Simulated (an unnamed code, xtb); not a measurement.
One start relaxed at several levels (xtb for GFN2-xTB, else the unnamed code in def2-TZVP; correlated levels with the program's default frozen cores; the unnamed code runs restricted): BH3, start shape: trigonal planar.

```xyz
4

B      0.0000     0.0000     0.0000
H     -0.0606     0.8446    -0.7752
H     -0.9138    -0.2510     0.6480
H      0.9744    -0.5936     0.1272
```
Charge 0, spin multiplicity 1.

Bonds are judged by distance (1.2 times the sum of covalent radii, 1.32 for bridging hydrogen, 1.5 where pieces are held stiffly; atoms across a flat four-ring of two O, N, S or halogen bridges, and doubly bridged s-block atoms, are not joined).

| level | first stationary point | lowering from it (kcal/mol) | final structure | point group | B–H bonds (Å) | lowest mode (cm⁻¹) | rough cost (core-s, shared machine) |
|---|---|---|---|---|---|---|---|
| GFN2-xTB | minimum | 0.0 | same bonds, trigonal planar | D3h | 1.165 | 884 | - |
| HF | minimum | 0.0 | same bonds, trigonal planar | D3h | 1.188 | 1222 | 2 |
| MP2 | minimum | 0.0 | same bonds, trigonal planar | D3h | 1.189 | 1178 | 3 |
| CCSD(T) | minimum | 0.0 | same bonds, trigonal planar | D3h | 1.193 | 1162 | 10 |
